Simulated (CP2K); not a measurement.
# GFN0-xTB run of Si2H4S (SMILES [SiH2]1[SiH2]S1)

What is the energy difference between two shapes of Si2H4S at GFN0-xTB? 

The calculation is run with CP2K 2026.2.

1 further run of the same task is left out (set aside as unsound or not needed).

## 1. Starting point

Si2H4S has 7 atoms, charge 0, and is taken as a singlet. As SMILES, `[SiH2]1[SiH2]S1`. The coordinates come from a GFN2-xTB relaxation.

Bond lengths: Si1–Si2 2.275 Å, Si1–S3 2.191 Å, Si2–S3 2.192 Å, Si1–H4 1.454 Å, Si1–H5 1.454 Å, Si2–H6 1.455 Å, Si2–H7 1.454 Å. Some angles: Si1–Si2–S3 58.7°, Si2–Si1–S3 58.7°, Si1–S3–Si2 62.5°, Si1–Si2–H6 123.1°, Si1–Si2–H7 123.1°, S3–Si2–H6 111.5°, S3–Si2–H7 111.5°, Si2–Si1–H4 123.0°, Si2–Si1–H5 123.1°, S3–Si1–H4 111.6°.

## 2. Energy and gradient at GFN0-xTB

Contents of gas.inp:

```
&GLOBAL
    PROJECT gas
    RUN_TYPE ENERGY_FORCE
    PRINT_LEVEL MEDIUM
&END GLOBAL

&FORCE_EVAL
    METHOD QS
    &DFT
        &QS
            METHOD XTB
            EPS_DEFAULT 1.0E-10
            &XTB
                GFN_TYPE 0
                CHECK_ATOMIC_CHARGES F
            &END XTB
        &END QS
        &POISSON
            PERIODIC NONE
            POISSON_SOLVER ANALYTIC
        &END POISSON
        &SCF
            SCF_GUESS ATOMIC
            EPS_SCF 1.0E-07
            MAX_SCF 150
            ADDED_MOS 2
            &DIAGONALIZATION
                ALGORITHM STANDARD
            &END DIAGONALIZATION
            &MIXING
                METHOD DIRECT_P_MIXING
                ALPHA 0.4
            &END MIXING
            &SMEAR ON
                METHOD FERMI_DIRAC
                ELECTRONIC_TEMPERATURE [K] 300
            &END SMEAR
        &END SCF
        &PRINT
            &MOMENTS
                PERIODIC F
                REFERENCE COM
                MAX_MOMENT 1
            &END MOMENTS
            &MO ON
                ENERGIES T
                OCCUPATION_NUMBERS T
                NDIGITS 6
                &EACH
                    QS_SCF 0
                &END EACH
                ADD_LAST NUMERIC
            &END MO
            &HIRSHFELD OFF
            &END HIRSHFELD
        &END PRINT
    &END DFT
    &SUBSYS
        &CELL
            ABC 14.3 12.6 14.2
            PERIODIC NONE
        &END CELL
        &COORD
            Si    -0.921990    -0.129530    -0.680260
            Si     0.813880     0.485030     0.656400
            S      0.488760    -1.611240     0.104310
            H     -2.268150    -0.354160    -0.177480
            H     -0.870080    -0.057660    -2.131810
            H      0.679090     0.685120     2.090760
            H      2.078490     0.982440     0.138070
        &END COORD
        &TOPOLOGY
            &CENTER_COORDINATES
            &END CENTER_COORDINATES
        &END TOPOLOGY
    &END SUBSYS
    &PRINT
        &FORCES ON
        &END FORCES
    &END PRINT
&END FORCE_EVAL
```

Started as:

```
$ OMP_NUM_THREADS=1 cp2k.psmp -i gas.inp -o gas.out
```

The log of the run:

```text
CP2K| version string:                                       CP2K version 2026.2
 CP2K| Input file name                                                   gas.inp

 GLOBAL| Basis set file name                                           BASIS_SET
 GLOBAL| Potential file name                                           POTENTIAL
 GLOBAL| Coordinate file name                                      __STD_INPUT__
 GLOBAL| Method name                                                        CP2K
 GLOBAL| Project name                                                        gas
 GLOBAL| Run type                                                   ENERGY_FORCE
 GLOBAL| FFT library                                                       FFTW3
 GLOBAL| Diagonalization library                                       ScaLAPACK
 GLOBAL| Global print level                                               MEDIUM
 GLOBAL| Total number of message passing processes                             1
 GLOBAL| Number of threads for this process                                    1
 GLOBAL| CPU model name                                                  UNKNOWN

 CELL| Volume [angstrom^3]:                                          2558.556000
 CELL| Vector a [angstrom]:      14.300     0.000     0.000   |a| =    14.300000
 CELL| Vector b [angstrom]:       0.000    12.600     0.000   |b| =    12.600000
 CELL| Vector c [angstrom]:       0.000     0.000    14.200   |c| =    14.200000
 CELL| Angle (b,c), alpha [degree]:                                    90.000000
 CELL| Angle (a,c), beta  [degree]:                                    90.000000
 CELL| Angle (a,b), gamma [degree]:                                    90.000000
 CELL| Numerically orthorhombic:                                             YES
 CELL| Periodicity                                                          NONE

 GENERATE|  Preliminary Number of Bonds generated:                             0
 GENERATE|  Achieved consistency in connectivity generation.

 xTB| Parameter file                                             xTB0_parameters
 xTB| Basis expansion STO-NG                                                   6
 xTB| Basis expansion STO-NG for Hydrogen                                      4
 xTB| Repulsive pair potential accuracy                               0.1000E-09
 xTB| Repulsive enhancement factor                                     -0.090000
 xTB| Halogen interaction potential                                            T
 xTB| Halogen interaction potential cutoff radius                         20.000
 xTB| Nonbonded interactions                                                   F
 xTB| vdW potential type:                                                  DFTD4
 xTB| D4 Dispersion: Parameter                                         dftd3.dat
 xTB| Huckel constants ks kp kd                        2.000     2.487     2.270
 xTB| Huckel constants ksp k2sh                                  2.243     1.124
 xTB| Mataga-Nishimoto exponent                                            2.000
 xTB| Repulsion potential exponent                                         1.500
 xTB| Coordination number scaling kcn(s) kcn(p) kc     0.006    -0.003    -0.005
 xTB| Electronegativity scaling                                            0.000
 xTB| Halogen potential scaling kxr kx2                          1.300     0.440
 xTB| SCC mixer:                                                       NONE
 xTB| tblite accuracy:                                                 1.000E+00
 xTB| tblite SCC mixer damping:                                            0.400
 xTB| tblite SCC mixer iterations:                                           250
 xTB| tblite SCC mixer memory:                                               250
 xTB| tblite SCC mixer solver:                                         GVD
 xTB| tblite SCC mixer omega0:                                         1.000E-02
 xTB| tblite SCC mixer min weight:                                     1.000E+00
 xTB| tblite SCC mixer max weight:                                     1.000E+05
 xTB| tblite SCC mixer weight factor:                                  1.000E-02

 vdW POTENTIAL|                                                   Pair Potential
 vdW POTENTIAL|          DFT-D4(Version 4.0)
 vdW POTENTIAL|          see
 vdW POTENTIAL|          E. Caldeweyher et al, PCCP 22: 8499 (2020)
 vdW POTENTIAL|          E. Caldeweyher et al, JCP 150: 154122 (2019)
 vdW POTENTIAL|          E. Caldeweyher et al, JCP 147: 034112 (2017)

 ATOMIC KIND INFORMATION

  1. Atomic kind: Si                                    Number of atoms:       2

     Orbital Basis Set                                            Silicon_STO-6G

       Number of orbital shell sets:                                           3
       Number of orbital shells:                                               3
       Number of primitive Cartesian functions:                               18
       Number of Cartesian basis functions:                                   10
       Number of spherical basis functions:                                    9
       Norm type:                                                              2

     AE Potential information for                                        Silicon
       Gaussian exponent of the core charge distribution:               1.623245
       Electronic configuration (s p d ...):                       2   2   0   0

  2. Atomic kind: S                                     Number of atoms:       1

     Orbital Basis Set                                             Sulfur_STO-6G

       Number of orbital shell sets:                                           3
       Number of orbital shells:                                               3
       Number of primitive Cartesian functions:                               18
       Number of Cartesian basis functions:                                   10
       Number of spherical basis functions:                                    9
       Norm type:                                                              2

     AE Potential information for                                         Sulfur
       Gaussian exponent of the core charge distribution:               1.922338
       Electronic configuration (s p d ...):                       2   4   0   0

  3. Atomic kind: H                                     Number of atoms:       4

     Orbital Basis Set                                           Hydrogen_STO-4G

       Number of orbital shell sets:                                           2
       Number of orbital shells:                                               2
       Number of primitive Cartesian functions:                               16
       Number of Cartesian basis functions:                                    2
       Number of spherical basis functions:                                    2
       Norm type:                                                              2

     AE Potential information for                                       Hydrogen
       Gaussian exponent of the core charge distribution:              12.500000
       Electronic configuration (s p d ...):                       1   0   0   0

 MOLECULE KIND INFORMATION

 All atoms are their own molecule, skipping detailed information

 TOTAL NUMBERS AND MAXIMUM NUMBERS

  Total number of            - Atomic kinds:                                   3
                             - Atoms:                                          7
                             - Shell sets:                                    17
                             - Shells:                                        17
                             - Primitive Cartesian functions:                118
                             - Cartesian basis functions:                     38
                             - Spherical basis functions:                     35

  Maximum angular momentum of the orbital basis functions:                     2

 MODULE QUICKSTEP: ATOMIC COORDINATES IN ANGSTROM

   Atom Kind Element         X             Y             Z       Z(eff)     Mass
      1    1 Si   14      6.322840      6.484870      6.440265   4.0000  28.0855
      2    1 Si   14      8.058710      7.099430      7.776925   4.0000  28.0855
      3    2 S    16      7.733590      5.003160      7.224835   6.0000  32.0650
      4    3 H     1      4.976680      6.260240      6.943045   1.0000   1.0079
      5    3 H     1      6.374750      6.556740      4.988715   1.0000   1.0079
      6    3 H     1      7.923920      7.299520      9.211285   1.0000   1.0079
      7    3 H     1      9.323320      7.596840      7.258595   1.0000   1.0079

                        added MOs                                         2    0
                        --------------------------------------------------------
                        Smear method:                                FERMI_DIRAC
                        Electronic temperature [K]:                        300.0
                        Electronic temperature [a.u.]:                  9.50E-04
                        Accuracy threshold:                             1.00E-10
                        --------------------------------------------------------
                        No outer SCF

 PW_GRID| Information for grid number                                          1
 PW_GRID| Cutoff [a.u.]                                                      1.0
 PW_GRID| spherical cutoff:                                                   NO
 PW_GRID|   Bounds   1             -7       7                Points:          15
 PW_GRID|   Bounds   2             -6       5                Points:          12
 PW_GRID|   Bounds   3             -7       7                Points:          15
 PW_GRID| Volume element (a.u.^3)   6.395         Volume (a.u.^3)     17265.9919
 PW_GRID| Grid span                                                    FULLSPACE

 POISSON| Solver                                                        ANALYTIC
 POISSON| Periodicity                                                       NONE

 EEQ| Molecular solver time[s]                                             0.000

 Extrapolation method: initial_guess

 Number of electrons:                                                         18
 Number of occupied orbitals:                                                  9
 Number of molecular orbitals:                                                11

 Number of orbital functions:                                                 35
 Number of independent orbital functions:                                     35

 MO| EIGENVALUES AND OCCUPATION NUMBERS
 MO|
 MO|  Index      Eigenvalue [a.u.]        Eigenvalue [eV]             Occupation
 MO|      1              -0.746957             -20.325734               2.000000
 MO|      2              -0.625544             -17.021923               2.000000
 MO|      3              -0.585678             -15.937099               2.000000
 MO|      4              -0.480648             -13.079100               2.000000
 MO|      5              -0.472911             -12.868561               2.000000
 MO|      6              -0.450696             -12.264055               2.000000
 MO|      7              -0.438666             -11.936711               2.000000
 MO|      8              -0.426660             -11.610015               2.000000
 MO|      9              -0.361121              -9.826598               2.000000
 MO|     10              -0.279495              -7.605436               0.000000
 MO|     11              -0.244870              -6.663247               0.000000
 MO| Sum:                                                              18.000000
 MO| E(Fermi):           -0.312421 a.u.         -8.501399 eV
 MO| Band gap:            0.081626 a.u.          2.221162 eV

 Diagonalization                       Time:      0.00             -9.1555490197
  Core Hamiltonian energy:                                     -9.17776159242162
  Repulsive potential energy:                                   0.07710612241486
  SRB Correction energy:                                        0.00000000000000
  Charge equilibration energy:                                 -0.05258404551125
  Dispersion energy:                                           -0.00230950414519
  Electronic entropic energy:                                  -0.00000000000000
  Fermi energy:                                                -0.31242067378098

  Total energy:                                                -9.15554901966320

 MULLIKEN POPULATION ANALYSIS

  # Atom   Element   Kind        Atomic population                    Net charge
       1     Si         1                 3.198910                      0.801090
       2     Si         1                 3.199450                      0.800550
       3     S          2                 6.713452                     -0.713452
       4     H          3                 1.222047                     -0.222047
       5     H          3                 1.221964                     -0.221964
       6     H          3                 1.222110                     -0.222110
       7     H          3                 1.222068                     -0.222068
 # Total charge                          18.000000                      0.000000

 TB_DIPOLE| Dipole type                                             non-periodic
 TB_DIPOLE| Ref. Point [Bohr]      13.94167840      11.67168348      13.50895899
 TB_DIPOLE| Moment [a.u.]          -0.66402794       2.18294931      -0.14424953
 TB_DIPOLE| Moment [Debye]         -1.68779051       5.54850317      -0.36664570
 TB_DIPOLE| Derivative [a.u.]       0.00000000       0.00000000       0.00000000

 MO| EIGENVALUES AND OCCUPATION NUMBERS
 MO|
 MO|  Index      Eigenvalue [a.u.]        Eigenvalue [eV]             Occupation
 MO|      1              -0.746957             -20.325734               2.000000
 MO|      2              -0.625544             -17.021923               2.000000
 MO|      3              -0.585678             -15.937099               2.000000
 MO|      4              -0.480648             -13.079100               2.000000
 MO|      5              -0.472911             -12.868561               2.000000
 MO|      6              -0.450696             -12.264055               2.000000
 MO|      7              -0.438666             -11.936711               2.000000
 MO|      8              -0.426660             -11.610015               2.000000
 MO|      9              -0.361121              -9.826598               2.000000
 MO|     10              -0.279495              -7.605436               0.000000
 MO|     11              -0.244870              -6.663247               0.000000
 MO| Sum:                                                              18.000000
 MO| E(Fermi):           -0.312421 a.u.         -8.501399 eV
 MO| Band gap:            0.081626 a.u.          2.221162 eV

 EEQ| Molecular solver time[s]                                             0.000
 EEQ| Molecular solver time[s]                                             0.000

 ENERGY| Total FORCE_EVAL ( QS ) energy [hartree]             -9.155549019663200

 FORCES| Atomic forces [hartree/bohr]
 FORCES|   Atom     x               y               z               |f|
 FORCES|      1  3.16031951E-03  6.02068171E-04  2.40238449E-03   4.01516584E-03
 FORCES|      2 -2.80860220E-03 -1.61502591E-03 -2.24108343E-03   3.93941746E-03
 FORCES|      3 -4.73046156E-04  1.50373289E-03 -1.05694980E-04   1.57992301E-03
 FORCES|      4  3.17854244E-03  5.42609805E-04 -4.11078017E-03   5.22456420E-03
 FORCES|      5 -2.84134133E-03 -7.27387108E-04  4.27918979E-03   5.18784905E-03
 FORCES|      6  2.90503797E-03  4.84984532E-04 -4.32238754E-03   5.23043877E-03
 FORCES|      7 -3.12091024E-03 -7.90982382E-04  4.09837184E-03   5.21175456E-03
 FORCES| Sum     4.81385765E-17 -3.65376132E-17 -1.90819582E-17
 FORCES| Total atomic force                                       6.33753963E-17

 MEMORY| Estimated peak process memory [MiB]                                 140

 -------------------------------------------------------------------------------
 ----                             MULTIGRID INFO                            ----
 -------------------------------------------------------------------------------
 total grid count     :          2756              cutoff [a.u.]            1.00

 -------------------------------------------------------------------------------
 -                                                                             -
 -                                T I M I N G                                  -
 -                                                                             -
 -------------------------------------------------------------------------------
 SUBROUTINE                       CALLS  ASD         SELF TIME        TOTAL TIME
                                MAXIMUM       AVERAGE  MAXIMUM  AVERAGE  MAXIMUM
 CP2K                                 1  1.0    0.003    0.003    0.020    0.020
 qs_init_subsys                       1  2.0    0.003    0.003    0.009    0.009
 qs_forces                            1  2.0    0.000    0.000    0.007    0.007
 qs_energies                          1  3.0    0.000    0.000    0.006    0.006
 parser_read_line                   674  3.0    0.000    0.000    0.004    0.004
 parser_read_line_low                 3  4.0    0.004    0.004    0.004    0.004
 build_gfn0_xtb_matrices              2  4.0    0.002    0.002    0.003    0.003
 cp_dbcsr_plus_fm_fm_t                3  7.0    0.000    0.000    0.002    0.002
 init_scf_run                         1  4.0    0.000    0.000    0.002    0.002
 qs_energies_init_hamiltonians        1  4.0    0.000    0.000    0.001    0.001
 dbcsr_multiply_generic               3  8.0    0.000    0.000    0.001    0.001
 scf_env_initial_rho_setup            1  5.0    0.000    0.000    0.001    0.001
 do_nonscf                            1  4.0    0.000    0.000    0.001    0.001
 calculate_first_density_matrix       1  6.0    0.000    0.000    0.001    0.001
 calculate_dm_sparse                  2  6.5    0.000    0.000    0.001    0.001
 -------------------------------------------------------------------------------

 -------------------------------------------------------------------------------
```

Wall time 0.26 s (1 thread of Arm Neoverse V1, shared host).

[end of part 1 of 2]
